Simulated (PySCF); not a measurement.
Isomers of C5H6O.

All values: wB97X-D/def2-SVPD (PySCF) at GFN2-xTB geometries, gas phase, one conformer each. Core orbitals are frozen in the response; Δα² is half the sum of the squared differences of the principal polarisabilities.

Task: Rank by mean static polarisability, highest first.
A. `C1OC=CCC=1` (4H-pyran)
B. `C=C1C=COC1`
C. `[CH2:1]=[CH:2][C:3](=[CH2:4])[CH:5]=[O:6]` with C1–C2–C3–C4 180°, C2–C3–C5–O6 180°
D. `[CH:1]#[C:2][C:3](=[O:4])[CH2:5][CH3:6]` with C2–C3–C5–C6 180°
E. `[CH:1]#[C:2]/[CH:3]=[CH:4]/[CH2:5][OH:6]` with C3–C4–C5–O6 -127°, C4–C5–O6–H -53°

Result: E (10.08 Å³), C (9.78 Å³), B (9.46 Å³), D (9.08 Å³), A (8.63 Å³).

Task: Rank by HOMO–LUMO gap, highest first.
A. `[CH:1]#[C:2]/[CH:3]=[CH:4]/[O:5][CH3:6]` with C3–C4–O5–C6 0°
B. `[CH2:1]=[CH:2][C:3](=[CH2:4])[CH:5]=[O:6]` with C1–C2–C3–C4 180°, C2–C3–C5–O6 180°
C. 4H-pyran, `C1=COC=CC1`
D. `Cc1ccoc1`
E. `C=C1C=COC1`

Result: D (10.45 eV), C (9.91 eV), A (9.65 eV), E (8.87 eV), B (8.74 eV).

Task: Rank by HOMO energy, highest first.
A. `C=C1C=COC1`
B. `[CH:1]#[C:2][C:3](=[O:4])[CH2:5][CH3:6]` with C2–C3–C5–C6 180°
C. `[CH:1]#[C:2]/[CH:3]=[CH:4]/[O:5][CH3:6]` with C3–C4–O5–C6 0°
D. `C1=COC=CC1` (4H-pyran)
E. `[CH2:1]=[CH:2][C:3](=[CH2:4])[CH:5]=[O:6]` with C1–C2–C3–C4 180°, C2–C3–C5–O6 180°
F. `[CH:1]#[C:2]/[CH:3]=[CH:4]/[CH2:5][OH:6]` with C3–C4–C5–O6 -127°, C4–C5–O6–H -53°

Result: A (-7.69 eV), D (-7.99 eV), C (-8.23 eV), F (-8.94 eV), E (-9.11 eV), B (-9.87 eV).

All values together:

```
     SMILES  μ (D)  HOMO (eV)  LUMO (eV)  α (Å³)  Δα (Å³)
 C#C/C=C/CO   1.44      -8.94       0.69   10.08     7.97
 C=C1C=COC1   0.25      -7.69       1.18    9.46     6.15
 C#C/C=C/OC   1.61      -8.23       1.42   10.01     8.29
 C#CC(=O)CC   3.04      -9.87       0.03    9.08     5.13
   Cc1ccoc1   0.98      -8.31       2.14    8.70     3.83
C=CC(=C)C=O   2.87      -9.11      -0.37    9.78     6.62
 C1=COC=CC1   1.01      -7.99       1.92    8.63     3.77
```

Conformers: `[CH:1]#[C:2]/[CH:3]=[CH:4]/[CH2:5][OH:6]` with C3–C4–C5–O6 -127°, C4–C5–O6–H -53°; `[CH:1]#[C:2]/[CH:3]=[CH:4]/[O:5][CH3:6]` with C3–C4–O5–C6 0°; `[CH:1]#[C:2][C:3](=[O:4])[CH2:5][CH3:6]` with C2–C3–C5–C6 180°; `[CH2:1]=[CH:2][C:3](=[CH2:4])[CH:5]=[O:6]` with C1–C2–C3–C4 180°, C2–C3–C5–O6 180°.

Cost: 7 timed runs behind this (TDDFT wB97X-D/def2-SVPD; inputs of 12 atoms) took 18 to 38 s of wall time each (median 19 s), on one thread of Arm Neoverse N1 (where recorded). Some hosts were shared with other jobs.
